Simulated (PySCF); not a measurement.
Job for PySCF: U-B3LYP/6-31G* on ClF, a point of a bond scan (R = 1.477 Å).

```python
from pyscf import gto, scf, dft, mp
from pyscf.data.elements import chemcore

mol = gto.M(
    atom='''
    Cl   -0.00000000   -0.00000000   -0.56801217
    F     0.00000000    0.00000000    0.90881948
    ''',
    basis='6-31g*',
    cart=True,
    charge=0, spin=0, verbose=3, max_memory=1800)
mf = dft.UKS(mol, xc='b3lyp')
mf.conv_tol = 1e-8
mf.max_cycle = 100
mf.init_guess_breaksym = True
mf.kernel()
if not mf.converged:
    mf = mf.newton().run(mf.mo_coeff, mf.mo_occ)
for _ in range(4):
    mo, _, stable, _ = mf.stability(return_status=True)
    if stable:
        break
    mf.kernel(mf.make_rdm1(mo, mf.mo_occ))
```

Problem. Give the final energy of this run.

Solution. -559.9174 hartree.
